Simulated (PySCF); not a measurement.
Isomers C₄H₈N₂:

A. `N(/N=C)=C/CC`
B. SMILES C/C=N\N=C\C
C. SMILES [H]/N=C\[C@@H]1CCN1

Spectrum 1. ¹H NMR (400 MHz, computed): δ 6.37 (q, 1H), 6.34 (q, 1H), 2.11 (d, 3H), 1.67 (d, 3H). ¹³C{¹H} NMR (computed): δ 128.3 (CH), 127.0 (CH), 24.2 (CH3), 14.2 (CH3).

Spectrum 2. ¹H NMR (400 MHz, computed): δ 12.13 (br s, 1H), 7.87 (d, 1H), 4.16 (m, 1H), 3.90 (m, 1H), 3.54 (m, 1H), 2.28 (m, 1H), 1.99 (m, 1H), 0.62 (br s, 1H). ¹³C{¹H} NMR (computed): δ 175.5 (CH), 62.6 (CH), 45.5 (CH2), 26.0 (CH2).

Spectrum 3. ¹H NMR (400 MHz, computed): δ 6.12 (t, 1H), 6.03 (m, 1H), 6.02 (m, 1H), 2.00 (m, 2H), 1.12 (t, 3H). ¹³C{¹H} NMR (computed): δ 129.3 (CH), 114.0 (CH2), 23.4 (CH2), 14.5 (CH3).

[PySCF: GFN2-xTB structure; PBE0/pcSseg-1 with gauge-including orbitals; rapidly exchanging positions averaged; non-relativistic Hamiltonian; no solvent model; a single conformation]

References, each an isolated molecule treated in the same way: ¹H (σref 31.72) and ¹³C (σref 186.93) vs TMS. Where no couplings were computed, multiplicities follow the n + 1 count of equivalent neighbours, and m marks all less simple cases (inequivalent or close neighbours, rings, F or P nearby). Shifts are as computed. Against solution values, carbons near 30 ppm lie about +3 ppm off and those near 130 ppm about +5 ppm (rms about the fit 2.1 ppm; single classes can miss by 10 ppm). Of 1328 compounds with measured shifts, 309 miss one by over three times the rms of a fit or turn the order of signals round; such compounds aren't used in these exercises. Signals without a measured value on file couldn't be tested in this way; 1H shifts scatter by 0.2 ppm about their fit, and single ones miss by 0.5 ppm. OH and NH positions are gas-phase values without hydrogen bonding to other molecules.

Question: Which spectrum belongs to which compound?

Answer: 1–B, 2–C, 3–A.

- Spectrum 1 (B): 4 ¹³C signals; δC 24.2 is a methyl carbon; δC 14.2 is a methyl carbon.
- Spectrum 2 (C): 4 ¹³C signals; δC 62.6 is an sp3 CH bonded to N; δC 45.5 is an sp3 CH2 bonded to N.
- Spectrum 3 (A): 4 ¹³C signals; δC 23.4 is an sp3 CH2; δC 14.5 is a methyl carbon.

Time and hardware: 3 timed runs behind this (PBE0/pcSseg-1 NMR shielding; inputs of 14 atoms) took 7.1 to 26 s of wall time each, on one thread of various AMD EPYC, Arm Neoverse and Intel Xeon processors. The hosts were shared with other jobs, which can slow a run.
